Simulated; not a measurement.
Cost and result for the atomization energy of C₃H₅F, SMILES `FC1CC1` (9 atoms, 9 bonds).

```xyz
9

F     0.382   -1.681   -0.830
C     0.186   -0.334   -0.728
C     0.632    0.332    0.519
C    -0.840    0.139    0.232
H     0.308    0.157   -1.687
H     1.067   -0.308    1.276
H     1.060    1.324    0.452
H    -1.351   -0.625    0.804
H    -1.445    0.996   -0.037
```

Charge 0, multiplicity 1. Geometry: relaxed with PBE0-D4/def2-TZVP. Program: an electronic-structure code. All runs use 2 threads of a server CPU on a shared host. Times are those of one run each, without the atoms' runs, and a repeat can differ threefold. Electronic energies, without spin–orbit coupling; frozen cores. CCSD(T)/CBS adds CCSD(T) − MP2 in def2-TZVPP to the MP2 limit, and its time is that of the two runs behind it. T1 = 0.010. B3LYP takes the VWN-RPA correlation (the form of Gaussian; ORCA's B3LYP/G). HSE06 is the plane-wave form, built on full-range PBE exchange.

CCSD(T)/CBS is a level of theory with its own doubt, some kJ/mol a heavy atom from the limit and from the frozen cores, so smaller differences don't rank the functionals.

| level | functions | wall time |
| --- | --- | --- |
| LDA (SPW92)/def2-TZVPP | 194 | 1.2 s |
| CCSD(T)/def2-SVP | 81 | 1.7 s |
| revPBE-D4/def2-TZVPP | 194 | 2.1 s |
| PBE-D4/def2-TZVPP (with forces) | 194 | 2.6 s |
| PBE0-D4/def2-TZVPP | 194 | 2.6 s |
| HSE06-D4/def2-TZVPP | 194 | 2.8 s |
| B3LYP-D4/def2-TZVPP (with forces) | 194 | 3.5 s |
| B2PLYP/def2-TZVPP | 194 | 4.6 s |
| r2SCAN-D4/def2-TZVPP (with forces) | 194 | 4.7 s |
| r2SCANh-D4/def2-TZVPP | 194 | 4.7 s |
| MP2/def2-QZVPP | 378 | 21 s |
| CCSD(T)/def2-TZVPP | 194 | 25 s |
| CCSD(T)/CBS(def2) | – | 46 s |

Task: What atomization energy does each give, and how far from CCSD(T)/CBS? (Best estimate.)

Result: the program gave:
```csv
level,atomization (kJ/mol),difference from CCSD(T)/CBS,per bond
LDA (SPW92)/def2-TZVPP,4164.8,571.8,63.5
CCSD(T)/def2-SVP,3454.3,-138.7,-15.4
revPBE-D4/def2-TZVPP,3608.3,15.3,1.7
PBE-D4/def2-TZVPP (with forces),3705.7,112.7,12.5
PBE0-D4/def2-TZVPP,3639.0,46.0,5.1
HSE06-D4/def2-TZVPP,3641.6,48.6,5.4
B3LYP-D4/def2-TZVPP (with forces),3597.1,4.1,0.5
B2PLYP/def2-TZVPP,3567.8,-25.2,-2.8
r2SCAN-D4/def2-TZVPP (with forces),3617.3,24.3,2.7
r2SCANh-D4/def2-TZVPP,3596.5,3.5,0.4
MP2/def2-QZVPP,3629.4,36.4,4.0
CCSD(T)/def2-TZVPP,3511.9,-81.1,-9.0
CCSD(T)/CBS(def2),3593.0,0.0,0.0
```

From BLYP to BHLYP (50 % exact exchange), in def2-TZVPP and without D4, the atomization energy moves by −88.0 kJ/mol: exact exchange takes away binding that semilocal exchange gives to molecules. At CCSD(T), def2-SVP lies −138.8 kJ/mol from the extrapolated value and def2-TZVPP −81.2 kJ/mol: correlation converges slowly with the basis, and small sets miss more of it in the bonded molecule than in its fragments. In def2-TZVPP, CCSD(T) changes the Hartree–Fock value by +862.3 kJ/mol (the triples alone add +51.0 kJ/mol) and MP2 changes it by +932.1 kJ/mol; breaking electron pairs costs correlation energy, which Hartree–Fock lacks.
